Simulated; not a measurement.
# C4H8O (tetrahydrofuran): MP2/6-31G(d) (spherical functions)

What is the vertical ionisation energy of C4H8O (tetrahydrofuran) at MP2/6-31G* (spherical functions)? 

The calculation is run with an electronic-structure code.

47 further runs of the same task are left out: 47 set aside as unsound or not needed. Runs told in other sessions of the task aren't counted.

## Step 1: The molecule

C4H8O has 13 atoms, charge 0, and is taken as a singlet. As SMILES, `C1CCOC1`. The shape is that of a PBE0-D4/def2-TZVP optimisation. This is one conformer, not always the lowest.

Bond lengths: C1–C2 1.523 Å, C2–C3 1.520 Å, C3–O4 1.420 Å, C1–C5 1.520 Å, O4–C5 1.420 Å, C1–H6 1.091 Å, C1–H7 1.094 Å, C2–H8 1.091 Å, C2–H9 1.094 Å, C3–H10 1.093 Å, C3–H11 1.098 Å, C5–H12 1.093 Å, C5–H13 1.098 Å. Some angles: C1–C2–C3 101.4°, C2–C1–C5 101.4°, C2–C3–O4 106.3°, C3–O4–C5 110.0°, C1–C5–O4 106.3°, C1–C2–H8 113.7°, C1–C2–H9 110.3°, C3–C2–H8 112.8°, C3–C2–H9 110.4°, C2–C1–H6 113.7°.

## Step 2: A single-point energy at MP2/6-31G(d) (spherical functions)

The input, in.yaml:

```yaml
basis:
  gaussian:
    orbitals: 6-31G_st_-spherical.json
crystal:
  periodic: [false, false, false]
  atoms:
    - symbol: C
      position_ang: [-0.782950, 0.641660, 0.343720]
    - symbol: C
      position_ang: [-0.186440, -0.683620, 0.800510]
    - symbol: C
      position_ang: [0.532690, -1.139000, -0.459130]
    - symbol: O
      position_ang: [0.953930, 0.041290, -1.126760]
    - symbol: C
      position_ang: [0.323430, 1.176090, -0.551550]
    - symbol: H
      position_ang: [-1.026680, 1.317900, 1.164350]
    - symbol: H
      position_ang: [-1.693370, 0.467510, -0.236840]
    - symbol: H
      position_ang: [-0.930580, -1.402640, 1.146090]
    - symbol: H
      position_ang: [0.529740, -0.517830, 1.610350]
    - symbol: H
      position_ang: [1.409050, -1.759740, -0.253660]
    - symbol: H
      position_ang: [-0.142230, -1.707370, -1.113280]
    - symbol: H
      position_ang: [-0.045950, 1.819240, -1.354950]
    - symbol: H
      position_ang: [1.059360, 1.746510, 0.031140]
correlation:
  method: mp2
  frozen_orbitals: {C: 1, H: 0, O: 1}
accuracy: high
```

The basis set 6-31G* is read from a file made from the Basis Set Exchange's data (not shown).

The run is started by

```console
$ dft run in.yaml --threads 1 --pin off --max-ram 3480MiB --events-out events.jsonl --progress --plain --runs-dir runs
```

Log:

```text
Warning: RAYON_NUM_THREADS=1 ignored (pool sized by the plan → 1); use --threads N
Functional definition: HF
  name "HF"
  exchange = exact_x
  correlation = 0
2212 factors; integrals over basis functions are off by at most 3.6e-9 eV
mean field evaluation 1: about -6282.7079 eV, gradient 3.0e1 eV
mean field evaluation 2: about -6282.7074 eV, gradient 3.0e1 eV
mean field evaluation 4: about -6285.0930 eV, gradient 4.4e0 eV
mean field evaluation 8: about -6285.1357 eV, gradient 1.1e-4 eV
mean field -6285.13570625 eV, -230.9744769868 hartree, gradient 2.4e-8 eV, S^2 0.000000; 0 other end points of the search recorded, 0 dependent functions left out
5 core orbitals not correlated: weight in the atoms' cores, before any rotation towards them, 1.000 or more for the frozen orbitals, at most 0.000 for the correlated occupied ones
reference -6285.13570625 eV, -230.9744769868 hartree; 15, 15 occupied and 66, 66 virtual orbitals, 2212 factors
second order -18.69714261 eV of doubles, -0.00000000 eV of singles
Total energy: -6303.83284886 eV, -231.6615843041 hartree
```

It took 2.2 s on 1 thread of Intel Xeon 6975P-C (Granite Rapids), shared host; peak memory 0.27 GiB.

## Step 3: The doublet cation at the same level

The input, input.yaml:

```yaml
basis:
  gaussian:
    orbitals: 6-31G_st_-spherical.json
crystal:
  periodic: [false, false, false]
  atoms:
    - {symbol: C, position_ang: [-0.782950, 0.641660, 0.343720]}
    - {symbol: C, position_ang: [-0.186440, -0.683620, 0.800510]}
    - {symbol: C, position_ang: [0.532690, -1.139000, -0.459130]}
    - {symbol: O, position_ang: [0.953930, 0.041290, -1.126760]}
    - {symbol: C, position_ang: [0.323430, 1.176090, -0.551550]}
    - {symbol: H, position_ang: [-1.026680, 1.317900, 1.164350]}
    - {symbol: H, position_ang: [-1.693370, 0.467510, -0.236840]}
    - {symbol: H, position_ang: [-0.930580, -1.402640, 1.146090]}
    - {symbol: H, position_ang: [0.529740, -0.517830, 1.610350]}
    - {symbol: H, position_ang: [1.409050, -1.759740, -0.253660]}
    - {symbol: H, position_ang: [-0.142230, -1.707370, -1.113280]}
    - {symbol: H, position_ang: [-0.045950, 1.819240, -1.354950]}
    - {symbol: H, position_ang: [1.059360, 1.746510, 0.031140]}
total_charge: 1
magnetization:
  spin_polarized: true
  initial_magnetization: 1
correlation:
  method: mp2
  frozen_orbitals: {C: 1, H: 0, O: 1}
accuracy: high
```

The basis set 6-31G* is read from a file made from the Basis Set Exchange's data (not shown).

The run is started by

```console
$ dft run input.yaml --threads 1 --pin off --max-ram 3480MiB --events-out events.jsonl --progress --plain --runs-dir runs
```

Log:

```text
Warning: RAYON_NUM_THREADS=1 ignored (pool sized by the plan → 1); use --threads N
[... 4 set-up lines as earlier in the session ...]
2212 factors; integrals over basis functions are off by at most 3.6e-9 eV
mean field evaluation 1: about -6271.5235 eV, gradient 2.7e1 eV
mean field evaluation 2: about -6271.5240 eV, gradient 2.7e1 eV
mean field evaluation 4: about -6276.1825 eV, gradient 4.4e0 eV
mean field evaluation 8: about -6276.7970 eV, gradient 1.8e-1 eV
mean field evaluation 16: about -6273.6793 eV, gradient 3.3e0 eV
mean field -6276.79698119 eV, -230.6680344928 hartree, gradient 2.3e-8 eV, S^2 0.763020; 1 other end points of the search recorded, 0 dependent functions left out
5 core orbitals not correlated: weight in the atoms' cores, before any rotation towards them, 1.000 or more for the frozen orbitals, at most 0.000 for the correlated occupied ones
reference -6276.79698119 eV, -230.6680344928 hartree; 15, 14 occupied and 66, 67 virtual orbitals, 2212 factors
second order -17.53664500 eV of doubles, -0.00000000 eV of singles
Total energy: -6294.33362618 eV, -231.3124943097 hartree
```

Run time: 3.6 s. Hardware: 1 thread of Intel Xeon 6975P-C (Granite Rapids), shared host; peak memory 0.33 GiB.

## Step 4: Results

At MP2/6-31G* (spherical functions), 5 core orbitals frozen:

| quantity | value |
| --- | --- |
| singlet C4H8O: total energy | -231.66158 Eh |
| singlet C4H8O: correlation energy (5 core orbitals frozen) | -687.1 mEh |
| doublet cation: total energy | -231.31249 Eh |
| doublet cation: correlation energy (5 core orbitals frozen) | -644.5 mEh |
| doublet cation: ⟨S²⟩ of the reference determinant | 0.763 |
| vertical ionisation energy (to the doublet cation) | 9.499 eV |

**Reading.** The vertical ionisation energy comes to 9.50 eV (219 kcal/mol).
